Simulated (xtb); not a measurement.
**CH5AlF− (SMILES [CH3][AlH2-][F]): GFN-FF**

What is the energy change on altering one bond length of CH5AlF− at GFN-FF? 

Program for the calculation: xtb 6.7.1.

2 further runs of the same task are left out: 2 set aside as unsound or not needed.

## (1) The structure to begin with

CH5AlF−: 8 atoms, total charge -1, spin state singlet. SMILES: `[CH3][AlH2-][F]`. The shape comes from GFN2-xTB, which is rough for such elements, and wasn't checked as a minimum.

Bond lengths: C1–Al2 2.053 Å, Al2–F3 1.699 Å, C1–H4 1.100 Å, C1–H5 1.100 Å, C1–H6 1.099 Å, Al2–H7 1.608 Å, Al2–H8 1.608 Å. Some angles: C1–Al2–F3 110.9°, C1–Al2–H7 109.8°, C1–Al2–H8 109.6°, F3–Al2–H7 107.8°, F3–Al2–H8 107.8°, Al2–C1–H4 114.6°, Al2–C1–H5 114.4°, Al2–C1–H6 111.6°, H7–Al2–H8 110.9°, H4–C1–H5 105.2°.

## (2) Energy and forces at GFN-FF

Input file start.xyz:

```xyz
8

C     -0.575050     0.862710    -0.276720
Al     0.520040    -0.795690     0.236950
F      1.350130    -0.544330     1.697650
H      0.017080     1.780430    -0.406020
H     -1.363150     1.127360     0.443400
H     -1.096970     0.721520    -1.233110
H      1.612240    -1.100940    -0.903200
H     -0.464320    -2.051050     0.441050
```

Launch:

```console
xtb --gff --chrg -1 --grad -- start.xyz | tee start.out
```

The log of the run (excerpt; [...] marks lines left out):

```text
* xtb version 6.7.1
[...]
         ::                     SUMMARY                     ::
         :::::::::::::::::::::::::::::::::::::::::::::::::::::
         :: total energy              -1.865784827428 Eh    ::
         :: gradient norm              0.030759068546 Eh/a0 ::
         ::.................................................::
         :: bond energy               -0.769509955357 Eh    ::
         :: angle energy               0.000649592740 Eh    ::
         :: torsion energy             0.000001028142 Eh    ::
         :: repulsion energy           0.030253381168 Eh    ::
         :: electrostat energy        -1.124482628191 Eh    ::
         :: dispersion energy         -0.002645329182 Eh    ::
         :: HB energy                  0.000000000000 Eh    ::
         :: XB energy                  0.000000000000 Eh    ::
         :: bonded atm energy         -0.000050916749 Eh    ::
         :: external energy            0.000000000000 Eh    ::
         :: add. restraining           0.000000000000 Eh    ::
         :: total charge              -1.000000000000 e     ::
[...]
molecular dipole:
                 x           y           z       tot (Debye)
 q only:       -0.828       0.382      -1.008       3.456
           -------------------------------------------------
          | TOTAL ENERGY               -1.865784827428 Eh   |
          | GRADIENT NORM               0.030759068546 Eh/α |
           -------------------------------------------------
########################################################################
[WARNING] Runtime exception occurred
-1- gfnff_setup: Could not read topology file.
########################################################################
[...]
```

Standard error:

```text
normal termination of xtb
```

It took 0.043 s on 1 thread of Intel Xeon Platinum 8175M at 2.50GHz (Skylake/Cascade Lake), shared host.

## (3) The distorted shape, same level

Input file coord:

```
$coord angs
    -0.4967810     0.8838830    -0.1332960  C
     0.5983090    -0.7745170     0.3803740  Al
     1.4283990    -0.5231570     1.8410740  F
     0.0953490     1.8016030    -0.2625960  H
    -1.2848810     1.1485330     0.5868240  H
    -1.0969700     0.7215200    -1.2331100  H
     1.6905090    -1.0797670    -0.7597760  H
    -0.3860510    -2.0298770     0.5844740  H
$end
```

Launch:

```console
xtb coord --grad --gfnff -c -1 -u 0 > coord.out
```

The log of the run (excerpt; [...] marks lines left out):

```text
* xtb version 6.7.1
[...]
         ::                     SUMMARY                     ::
         :::::::::::::::::::::::::::::::::::::::::::::::::::::
         :: total energy              -1.852739434675 Eh    ::
         :: gradient norm              0.115113157152 Eh/a0 ::
         ::.................................................::
         :: bond energy               -0.749910133038 Eh    ::
         :: angle energy               0.000549685296 Eh    ::
         :: torsion energy             0.000000983507 Eh    ::
         :: repulsion energy           0.025114845311 Eh    ::
         :: electrostat energy        -1.125780550782 Eh    ::
         :: dispersion energy         -0.002654107408 Eh    ::
         :: HB energy                  0.000000000000 Eh    ::
         :: XB energy                  0.000000000000 Eh    ::
         :: bonded atm energy         -0.000060157562 Eh    ::
         :: external energy            0.000000000000 Eh    ::
         :: add. restraining           0.000000000000 Eh    ::
         :: total charge              -1.000000000000 e     ::
[...]
molecular dipole:
                 x           y           z       tot (Debye)
 q only:       -0.928       0.324      -1.214       3.970
           -------------------------------------------------
          | TOTAL ENERGY               -1.852739434675 Eh   |
          | GRADIENT NORM               0.115113157152 Eh/α |
           -------------------------------------------------
########################################################################
[WARNING] Runtime exception occurred
-1- gfnff_setup: Could not read topology file.
########################################################################
[...]
```

Standard error:

```text
normal termination of xtb
```

Wall time 0.041 s (1 thread of Intel Xeon Platinum 8175M at 2.50GHz (Skylake/Cascade Lake), shared host).

## (4) Summary of results

Level: GFN-FF.

| quantity | value |
| --- | --- |
| first shape: steric energy (arbitrary zero) | -1.86578 Eh |
| first shape: dispersion energy | -6.95 kJ/mol |
| first shape: largest force on an atom | 1.307 eV/Å |
| distorted shape: steric energy (arbitrary zero) | -1.85274 Eh |
| distorted shape: dispersion energy | -6.97 kJ/mol |
| distorted shape: largest force on an atom | 4.160 eV/Å |
| energy change with the C1–H6 bond stretched from 1.099 to 1.263 Å | 0.355 eV |

**Reading.** With the C1–H6 bond stretched from 1.099 to 1.263 Å the energy rises by 0.35 eV (8.2 kcal/mol). The first shape isn't relaxed at this level, so the change isn't measured from a minimum. The largest force (first shape) is 1.31 eV/Å: the shape isn't a stationary point for this species at this level.
